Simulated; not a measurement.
Start from `NCNCN` and change one atom or group to get `NCN`.

PBE0-D4/def2-TZVP geometries, multiplicity 1. Each molecule was computed in one conformer, which needn't be the lowest.

| property | `NCNCN` |
| --- | --- |
| LUMO energy (PBE0/def2-TZVPP) / eV | 0.88 |
| size of the dipole moment (PBE/def2-TZVPP) / D | 1.84 |
| LUMO energy (ωB97M-V/def2-TZVPP) / eV | 2.28 |
| size of the dipole moment (B3LYP/def2-TZVPP) / D | 1.85 |
| HOMO energy (ωB97M-V/def2-TZVPP) / eV | -9.06 |
| HOMO–LUMO gap (B3LYP/def2-TZVPP) / eV | 6.98 |

(1) Give the same properties after the change, and the shifts. (Best estimate.)

Results:

(1) Computed: 
```json
{"property": "LUMO energy (PBE0/def2-TZVPP) / eV", "`NCN`": "0.99", "shift": "0.11"}
{"property": "size of the dipole moment (PBE/def2-TZVPP) / D", "`NCN`": "1.57", "shift": "-0.27"}
{"property": "LUMO energy (ωB97M-V/def2-TZVPP) / eV", "`NCN`": "2.37", "shift": "0.09"}
{"property": "size of the dipole moment (B3LYP/def2-TZVPP) / D", "`NCN`": "1.62", "shift": "-0.23"}
{"property": "HOMO energy (ωB97M-V/def2-TZVPP) / eV", "`NCN`": "-9.32", "shift": "-0.26"}
{"property": "HOMO–LUMO gap (B3LYP/def2-TZVPP) / eV", "`NCN`": "7.27", "shift": "0.29"}
```

With PBE0 the HOMO falls by 0.22 eV and the LUMO rises by 0.11 eV, so the gap widens by about 0.33 eV. PBE moves the HOMO by -0.13 eV and ωB97M-V by -0.26 eV. The zero-point energy changes by -121.6 kJ/mol with -15 modes. Dipoles are sizes alone; their direction can turn.

B3LYP here is the variant with VWN-RPA as its local correlation; programs differ in this.

Positive LUMOs are unbound, so they and the gaps depend on the basis.

Wall times of runs on species here (9 to 14 atoms): PBE0-D4/def2-TZVPP single point (2 runs), 1.9 to 2.9 s each; B97M-V/def2-TZVPP single point (2 runs), 7.5 to 11 s each; wB97M-V/def2-TZVPP single point (2 runs), 8 to 12 s each; PBE0-D4/def2-TZVP relaxation (2 runs), 14 to 28 s each; PBE0-D4/def2-TZVP vibrational analysis (2 runs), 65 s to 3.4 min each. They ran on 2 to 4 threads of Arm Neoverse V1 (where recorded). Some hosts were shared with other jobs. The program was a development build.
